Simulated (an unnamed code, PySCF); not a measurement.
Dimer: C2H4 (SMILES C=C) (first 6 atoms) with C2H2 (SMILES C#C); geometry from B3LYP-D3(BJ)/def2-TZVP, rigid monomers moved along the line of their centres of mass till C2···H9 is 3.19 Å.
(charge 0, multiplicity 1):
```xyz
10

C     -0.3878    -0.5642    -0.4190
C      0.3435     0.5412    -0.4330
H      0.0664    -1.5477    -0.4226
H     -1.4705    -0.5308    -0.4056
H     -0.1107     1.5247    -0.4318
H      1.4262     0.5077    -0.4487
C      0.0309     0.0153     3.7594
C      0.0462     0.0236     4.9568
H      0.0183     0.0066     2.6941
H      0.0588     0.0323     6.0192
```

Monomers are frozen at their geometry in the pair; levels with a basis set take the counterpoise correction.

Cores are frozen in the correlated methods. CBS: X⁻³ extrapolation of the correlation energy, Hartree–Fock from the larger set.

Codes used: the unnamed code with Gaussian orbitals; PySCF for the dispersion terms. Values without a source in brackets are computed.

PBE/def2-TZVPPD gives -4.3 kJ/mol for the interaction energy.

Q: Predict the shift from PBE, with its sign, for: PBE-D3(BJ)/def2-TZVPPD, r2SCAN/def2-TZVPPD, B3LYP/def2-TZVPPD, wB97M-V/def2-TZVPPD, MP2/CBS(aug-cc-pVDZ, aug-cc-pVTZ), MP2/CBS(aug-cc-pVDZ, aug-cc-pVTZ) + ΔCCSD(T)/aug-cc-pVDZ.

A: PBE-D3(BJ)/def2-TZVPPD -2.0; r2SCAN/def2-TZVPPD 0.1; B3LYP/def2-TZVPPD 1.5; wB97M-V/def2-TZVPPD -0.9; MP2/CBS(aug-cc-pVDZ, aug-cc-pVTZ) -1.3; MP2/CBS(aug-cc-pVDZ, aug-cc-pVTZ) + ΔCCSD(T)/aug-cc-pVDZ -0.9 kJ/mol. 2 of 6 lie above PBE; the widest gap is to PBE-D3(BJ)/def2-TZVPPD.
